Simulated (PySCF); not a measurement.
Isomers of C5H8S, one GFN2-xTB conformer each. Single-point energies are computed at CAM-B3LYP/def2-SVPD (PySCF, gas phase, no added dispersion term), electronic only.

| SMILES | GFN2-xTB relative energy (kcal/mol) |
| --- | --- |
| C1=CSCCC1 | 0.0 |
| C#CCSCC | 38.2 |
| CCC(C)=C=S | 19.5 |

Conformers: `[CH:1]1=[CH:2][S:3][CH2:4][CH2:5][CH2:6]1` with C1–C2–S3–C4 -9°, C2–S3–C4–C5 42°, S3–C4–C5–C6 -68°, C4–C5–C6–C1 55°; `[CH:1]#[C:2][CH2:3][S:4][CH2:5][CH3:6]` with C2–C3–S4–C5 -57°, C3–S4–C5–C6 -74°; `[CH3:1][CH2:2][C:3]([CH3:4])=[C:5]=[S:6]` with C1–C2–C3–C4 -81°.

Question: What does CAM-B3LYP/def2-SVPD give for the same structures?

Answer: 
```json
{"SMILES": "C1=CSCCC1", "CAM-B3LYP/def2-SVPD E (Eh)": "-593.16102", "CAM-B3LYP/def2-SVPD (kcal/mol)": "0.0", "GFN2-xTB (kcal/mol)": "0.0", "point group": "C1"}
{"SMILES": "CCC(C)=C=S", "CAM-B3LYP/def2-SVPD E (Eh)": "-593.13077", "CAM-B3LYP/def2-SVPD (kcal/mol)": "19.0", "GFN2-xTB (kcal/mol)": "19.5", "point group": "C1"}
{"SMILES": "C#CCSCC", "CAM-B3LYP/def2-SVPD E (Eh)": "-593.09650", "CAM-B3LYP/def2-SVPD (kcal/mol)": "40.5", "GFN2-xTB (kcal/mol)": "38.2", "point group": "C1"}
```

Both levels put the same isomer lowest; measured from each level's own lowest isomer, the values differ by up to 2.3 kcal/mol (C#CCSCC: 38.2 against 40.5). As drawn, the lowest has a C=C bond outside aromatic rings, which the highest lacks; the highest has a C≡C bond, which the lowest lacks.

Question: Which frontier levels, dipoles and rotational constants go with these structures?

Answer: 
```csv
SMILES,"HOMO (eV, CAM-B3LYP/def2-SVPD)",LUMO (eV),dipole (D),"A, B, C (MHz)"
C1=CSCCC1,-7.19,1.13,1.80,"4470, 3151, 1986"
CCC(C)=C=S,-7.22,-0.77,2.21,"4748, 1575, 1284"
C#CCSCC,-7.86,1.09,1.46,"4138, 1958, 1598"
```

Time and hardware: 3 timed runs behind this (TDDFT CAM-B3LYP/def2-SVPD; inputs of 14 atoms) needed 29 to 40 s of wall time each, on one thread of Intel Xeon Platinum 8488C (where recorded). Some hosts were shared, so the times are rough.
